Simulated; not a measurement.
Input (RI-MP2/cc-pVTZ): A basis named .json is the Basis Set Exchange file of that set.

Input:
```yaml
crystal:
  periodic: [false, false, false]
  atoms:
    - {symbol: C, position_ang: [1.27659452, -0.02760110, 0.09410419]}
    - {symbol: C, position_ang: [0.00218561, -0.01387330, -0.35644002]}
    - {symbol: C, position_ang: [-1.27763778, 0.03422327, 0.07603588]}
    - {symbol: H, position_ang: [2.12482728, -0.07439412, -0.57723991]}
    - {symbol: H, position_ang: [1.49660155, 0.00840905, 1.16178151]}
    - {symbol: H, position_ang: [-2.11756425, 0.02829160, -0.60725004]}
    - {symbol: H, position_ang: [-1.51071869, 0.08120027, 1.14050812]}
basis:
  gaussian:
    orbitals: cc-pVTZ
    fitting: {mean_field: def2-universal-jkfit, correlation: cc-pVTZ-RIFIT.json}
magnetization: {spin_polarized: true, initial_magnetization: 2}
correlation: {method: mp2, electrons: outside_noble_gas}
```

End of the output:

```
WARN dft: RAYON_NUM_THREADS=1 ignored (pool sized by the plan → 1); use --threads N
Functional definition: HF
integrals: 0.06 GiB planned
297 factors; integrals over basis functions are off by at most 9.6e-1 eV
363 factors; integrals over basis functions are off by at most 6.9e-1 eV
mean field: 0.25 GiB planned
mean field evaluation 1: about -3150.1292 eV, gradient 1.8e1 eV
mean field evaluation 2: about -3152.1845 eV, gradient 6.2e0 eV
mean field evaluation 4: about -3152.6232 eV, gradient 1.1e0 eV
mean field evaluation 8: about -3152.6641 eV, gradient 2.6e-4 eV
mean field -3152.66413955 eV, -115.8582701759 hartree, gradient 1.1e-6 eV, S^2 2.121909; 0 other end points of the search recorded, 0 dependent functions left out
3 core orbitals not correlated
reference -3152.66413955 eV, -115.8582701759 hartree; 9, 7 occupied and 134, 136 virtual orbitals, 363 factors
second order -11.65650040 eV of doubles, -0.00000000 eV of singles
Total energy: -3164.32063994 eV, -116.2866386644 hartree
```

The determinant is spin-contaminated: <S^2> is 2.12 against 2.00 for a pure state.
